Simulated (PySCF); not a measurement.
# doublet NOF+ at UB3LYP/6-31G(d) (spherical functions, max memory mb 1860, preoptimised minimum)

Wanted: an optimisation with harmonic vibrations of doublet NOF+. The job is set up through a Python script.

The calculation is run with PySCF 2.14.0.

### Step 1. Starting point

NOF+ has 3 atoms, charge +1, and is taken as a doublet. As SMILES of the parent species, `O=NF`. All atoms were displaced at random from a relaxed shape. That shape belongs to the parent species and isn't relaxed for this state. The run starts from this shape.

Bond lengths: O1–N2 1.118 Å, N2–F3 1.528 Å. Angles: O1–N2–F3 110.3°.

### Step 2. An optimisation with harmonic vibrations at UB3LYP/6-31G(d) (spherical functions, max memory mb 1860, preoptimised minimum)

run.py reads:

```python
from pyscf import gto, dft, symm
from pyscf.hessian import thermo
from pyscf.geomopt.geometric_solver import kernel as optimise

mol = gto.Mole()
mol.atom = '''
O      1.641949     0.448544     0.990806
N      0.312151    -0.920676     0.085669
F     -1.976228     0.470614    -0.992562
'''
mol.basis = '6-31g*'
mol.spin = 1
mol.unit = 'bohr'
mol.max_memory = 1860
mol.charge = 1
mol.verbose = 3
mol.build()

mf = dft.UKS(mol, xc='b3lyp')
mf.conv_tol = 1e-10
mf.grids.level = 4
mf = mf.newton()
converged, mol_eq = optimise(mf, maxsteps=80)
print('converged:', converged)
print(mol_eq.tostring())

mf.reset(mol_eq)
mol = mol_eq
mf.kernel()
e_final = mf.e_tot
print(f'total energy: {e_final:.8f} hartree')
hess = mf.Hessian().kernel()
modes = thermo.harmonic_analysis(mol, hess)
thermo.dump_normal_mode(mol, modes)
symm.geom.TOLERANCE = 1e-3  # for the symmetry number
th = thermo.thermo(mf, modes['freq_au'], 298.15, 101325)
thermo.dump_thermo(mol, th)
```

Command:

```sh
$ OMP_NUM_THREADS=1 python run.py
```

Standard output:

```text
maxiter                   80
----------------------------------------------------------
Custom engine selected.
Bonds will be generated from interatomic distances less than 1.20 times sum of covalent radii
9 internal coordinates being used (instead of 9 Cartesians)
Internal coordinate system (atoms numbered from 1):
Distance 1-2
Distance 2-3
Angle 1-2-3
Translation-X 1-3
Translation-Y 1-3
Translation-Z 1-3
Rotation-A 1-3
Rotation-B 1-3
Rotation-C 1-3
> ===== Optimization Info: ====
> Job type: Energy minimization
> Maximum number of optimization cycles: 80
> Initial / maximum trust radius (Angstrom): 0.100 / 0.300
> Convergence Criteria:
> Will converge when all 5 criteria are reached:
>  |Delta-E| < 1.00e-06
>  RMS-Grad  < 3.00e-04
>  Max-Grad  < 4.50e-04
>  RMS-Disp  < 1.20e-03
>  Max-Disp  < 1.80e-03
> === End Optimization Info ===

Geometry optimization cycle 1
Cartesian coordinates (Angstrom)
 Atom        New coordinates             dX        dY        dZ
   O   0.868882   0.237359   0.524312    0.000000  0.000000  0.000000
   N   0.165183  -0.487201   0.045334   -0.000000  0.000000  0.000000
   F  -1.045775   0.249038  -0.525241    0.000000  0.000000  0.000000

[... 8 lines left out ...]
Step    0 : Gradient = 3.856e-02/5.335e-02 (rms/max) Energy = -229.2268632282
[... 25 lines left out ...]
converged SCF energy = -229.236140553215  <S^2> = 0.76322724  2S+1 = 2.0131838
[... 34 lines left out ...]
converged SCF energy = -229.237065444363  <S^2> = 0.76168383  2S+1 = 2.0116499
[... 35 lines left out ...]
converged SCF energy = -229.238320729349  <S^2> = 0.75974751  2S+1 = 2.0097239
[... 34 lines left out ...]
converged SCF energy = -229.099950699305  <S^2> = 0.75293282  2S+1 = 2.0029307
[... 35 lines left out ...]
converged SCF energy = -229.239983779136  <S^2> = 0.75524133  2S+1 = 2.0052345
[... 33 lines left out ...]
converged SCF energy = -229.240291862463  <S^2> = 0.75609998  2S+1 = 2.0060907
[... 33 lines left out ...]
converged SCF energy = -229.240295413372  <S^2> = 0.75600427  2S+1 = 2.0059953
[... 11 lines left out ...]
converged: True
[... 4 lines left out ...]
converged SCF energy = -229.240295413371  <S^2> = 0.75600437  2S+1 = 2.0059954
total energy: -229.24029541 hartree
Mode                                 0                   1                   2
Irrep
Freq [cm^-1]                      589.5055            844.7292           1934.0876
Reduced mass [au]                  16.5611             15.3527             14.9420
Force const [Dyne/A]                3.3909              6.4546             32.9314
Char temp [K]                     848.1672           1215.3773           2782.7215
Normal mode                   x     y     z       x     y     z       x     y     z
       0   O                 0.12 -0.07  0.06    0.01 -0.05 -0.00    0.13  0.08  0.08
       1   N                 0.03  0.12  0.03   -0.13  0.16 -0.05   -0.13 -0.10 -0.09
       2   F                -0.13 -0.03 -0.07    0.09 -0.08  0.04   -0.01  0.01 -0.01
temperature 298.1500 [K]
pressure 101325.00 [Pa]
Rotational constants [GHz] 175.50717 11.81813 11.07254
Symmetry number 1
Zero-point energy (ZPE) 0.00767 [Eh]   20147.042 [J/mol]
                           tot       elec      trans        rot        vib
Entropy [J/mol/K]       250.157      5.763    157.285     84.416      2.693
Cv [J/mol/K]             31.844      0.000     12.472     12.472      6.901
Cp [J/mol/K]             40.159      0.000     20.786     12.472      6.901
Internal energy [J/mol]                      3718.434   3718.434  20758.896
Internal energy [Eh]   -229.22956  -229.24030
Enthalpy [J/mol]                             6197.391   3718.434  20758.896
Enthalpy [Eh]          -229.22861
Gibbs free energy [J/mol]                  -40696.988 -21450.250  19955.891
Gibbs free energy [Eh] -229.25702
```

It took 2.5 min on 1 thread of Arm Neoverse V1, shared host; peak memory 0.79 GiB.

### Step 3. Results


| quantity | value |
| --- | --- |
| total energy | -229.24030 Eh |
| HOMO energy (highest over α and β) | -19.74 eV |
| LUMO energy (lowest over α and β) | -15.47 eV |
| ⟨S²⟩ | 0.756 |
| lowest harmonic wavenumber | 590 cm⁻¹ |
| highest harmonic wavenumber | 1934 cm⁻¹ |
| zero-point energy | 20.1 kJ/mol |
| ideal-gas entropy at 298.15 K (symmetry number 1 as used) | 59.8 cal/(mol K) |

In words: At the final geometry: Bond lengths: O1–N2 1.128 Å, N2–F3 1.331 Å. Angles: O1–N2–F3 127.5°. All 3 modes are real, so the shape is a minimum at this level.
